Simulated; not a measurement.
Input file:

```yaml
crystal:
  periodic: [false, false, false]
  atoms:
    - {symbol: Ti, position_ang: [0.000000, 0.000000, 0.000000]}
    - {symbol: C, position_ang: [0.000000, 0.000000, 1.805200]}
basis:
  gaussian: {orbitals: def2-SVP}
total_charge: 1
magnetization: {spin_polarized: false, initial_magnetization: 6}
hamiltonian: {xc: hf}
output: {orbitals: {seedname: orbitals}}
```

```sh
$ dft run in.yaml --threads 1 --pin off --events-out ev --progress --plain --max-ram 2393MiB
```

Task: What does the program do with this input?

Result: Refused. The input was made wrong on purpose (multiplicity of wrong parity), so the run isn't a sound calculation of what was asked.
```
Error: a molecule whose nuclei and cores have a total charge of 28 cannot have a net charge of 1 together with 6 unpaired electrons
```

The run behind this (2 atoms in its input) lasted 0.03 s of wall time on one thread of Arm Neoverse V2. The host was shared, so the time is rough. The program was a development build.
